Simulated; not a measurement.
Start from `CCCCNC` and change one atom or group to get `CCCCN`.

PBE0-D4/def2-TZVP geometries, multiplicity 1. Each molecule was computed in one conformer, which needn't be the lowest.

```json
{"property": "HOMO–LUMO gap (PBE0/def2-TZVPP) / eV", "`CCCCNC`": "7.48"}
{"property": "LUMO energy (B3LYP/def2-TZVPP) / eV", "`CCCCNC`": "0.78"}
{"property": "HOMO energy (ωB97M-V/def2-TZVPP) / eV", "`CCCCNC`": "-8.75"}
{"property": "HOMO energy (PBE/def2-TZVPP) / eV", "`CCCCNC`": "-4.95"}
{"property": "LUMO energy (PBE0/def2-TZVPP) / eV", "`CCCCNC`": "1.11"}
{"property": "HOMO–LUMO gap (PBE/def2-TZVPP) / eV", "`CCCCNC`": "5.25"}
```

(1) What does the change do to each property? (Estimate.)

## Answers

(1) The calculation gave: 
| property | `CCCCN` | shift |
| --- | --- | --- |
| HOMO–LUMO gap (PBE0/def2-TZVPP) / eV | 7.83 | 0.35 |
| LUMO energy (B3LYP/def2-TZVPP) / eV | 0.69 | -0.09 |
| HOMO energy (ωB97M-V/def2-TZVPP) / eV | -9.21 | -0.46 |
| HOMO energy (PBE/def2-TZVPP) / eV | -5.30 | -0.35 |
| LUMO energy (PBE0/def2-TZVPP) / eV | 1.04 | -0.07 |
| HOMO–LUMO gap (PBE/def2-TZVPP) / eV | 5.53 | 0.28 |

With PBE0 the HOMO falls by 0.43 eV and the LUMO falls by 0.07 eV, so the gap widens by about 0.36 eV. PBE moves the HOMO by -0.35 eV and ωB97M-V by -0.46 eV.

B3LYP here is the variant with VWN-RPA as its local correlation; programs differ in this.

Positive LUMOs are unbound, so they and the gaps depend on the basis.

Wall times of runs on species here (16 to 19 atoms): PBE0-D4/def2-TZVPP single point (2 runs), 1.6 to 1.9 s each on 2 to 4 threads, plus one NVIDIA H100 GPU for one of the runs; PBE0-D4/def2-TZVP relaxation (2 runs), 10 to 16 s each on 2 to 4 threads, plus one NVIDIA H100 GPU for one of the runs. They ran on AMD EPYC 7R13 or Intel Xeon 6975P-C. The hosts and some GPUs were shared, and the program was a development build.
